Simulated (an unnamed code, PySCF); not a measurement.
Pair of molecules: HF (SMILES F) (first 2 atoms) with HF (SMILES F); geometry from B3LYP-D3(BJ)/def2-TZVP, rigid monomers moved along the line of their centres of mass till H2···F3 is 2.08 Å.
(charge 0, multiplicity 1):
```xyz
4

F     -0.084     0.717    -0.149
H     -0.048     0.551     0.767
F      0.403    -0.147     2.669
H      1.078    -0.784     2.666
```

Monomers are frozen at their geometry in the pair; levels with a basis set take the counterpoise correction. Rows marked so take none.

Frozen-core correlation. CBS(a, b) extrapolates the correlation energy as X⁻³ and adds the Hartree–Fock energy of set b. Rows in 3-21G, 6-31G* carry no dispersion term and start afresh at each structure (6-31G* with six Cartesian d functions).

Codes used: unnamed code (Gaussian basis) for Hartree–Fock, density functionals and correlated methods; PySCF for 3-21G rows, 6-31G* rows.

### Question
Predict the interaction energy from CCSD(T)/CBS(aug-cc-pVTZ, aug-cc-pVQZ).

### Answer
-4.2 kcal/mol

### Question
Predict the interaction energy from B3LYP/6-31G* (no counterpoise).

### Answer
-7.1 kcal/mol

### Question
Predict the interaction energy from HF/3-21G (no counterpoise).

### Answer
-8.6 kcal/mol

The unnamed code is an electronic-structure program.
